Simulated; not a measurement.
Harmonic frequencies (cm⁻¹) at PBE0-D4/def2-TZVP from the program: 80, 79, 326, 326, 508, 735, 735, 958, 958, 999, 1098, 1669, 2178, 2178, 2192.

(1) Which molecule is it?
A. `[NH2][Mg][Cl]`
B. `C[O][MgH]`
C. `[MgH][SH]`
D. `[MgH][O][SiH3]`

Results:

(1) D.

Wall times of runs on species here: PBE0-D4/def2-TZVP vibrational analysis (4 runs), 12 to 50 s each. They ran on 2 threads (processor not recorded). Development build of the program.
